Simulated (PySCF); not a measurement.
C4H9NO.
SMILES with atom numbers: `[CH3:1][CH2:2][NH:3][C:4]([CH3:5])=[O:6]` (hydrogens: H7, H8, H9 on C1; H10, H11 on C2; H12 on N3; H13, H14, H15 on C5)

Computed geometry: GFN2-xTB, gas phase.

(1) Give the optimised bond lengths and angles.

## Answers

(1) 
| bond | length (Å) |
| --- | --- |
| C1–C2 | 1.525 |
| C2–N3 | 1.445 |
| N3–C4 | 1.354 |
| C4–C5 | 1.516 |
| C4=O6 | 1.211 |
| C1–H7, C1–H8, C1–H9 | 1.087 |
| C2–H10, C2–H11 | 1.094 |
| N3–H12 | 1.008 |
| C5–H13, C5–H14, C5–H15 | 1.087 |

Bonds in one row agree within 0.01 Å and their mean is given. A selection of angles:
| angle | degrees |
| --- | --- |
| C2–C1–H7 | 110.7 |
| C2–C1–H8 | 110.2 |
| H7–C1–H8 | 108.7 |
| C1–C2–N3 | 111.7 |
| C1–C2–H10 | 110.5 |
| N3–C2–H10 | 106.2 |
| N3–C2–H11 | 109.3 |
| H10–C2–H11 | 108.9 |
| C2–N3–C4 | 123.1 |
| C2–N3–H12 | 117.3 |
| C4–N3–H12 | 119.4 |
| N3–C4–C5 | 113.3 |
| N3–C4–O6 | 123.0 |
| C5–C4–O6 | 123.7 |
| C4–C5–H13 | 110.1 |
| H13–C5–H14 | 108.8 |

Torsions: C1–C2–N3–C4 -113° (anticlinal); C2–N3–C4–C5 177° (antiperiplanar). The mirror-image conformer, all signs reversed, is as good.

The C–N distances run from 1.354 Å (N3–C4, drawn single) to 1.445 Å (C2–N3, drawn single), a spread of 0.091 Å. Of the pairs four or more bonds apart, O6···H10 is among the closest relative to their van der Waals radii: 2.33 Å, 86 % of the sum of Bondi's values. N3 (amide nitrogen) is planar (angles 123.1°, 119.4° and 117.3°, sum 359.7°, 0.04 Å off the plane of its three neighbours).

Point group: C1 (no symmetry element, even within 0.4 Å). Whether it is a minimum is left open (no frequencies). One conformer, not necessarily the lowest.

Time and hardware: the B3LYP/pcJ-1 indirect spin-spin coupling run behind this (15 atoms in its input) took 52 s on one thread (processor not recorded).
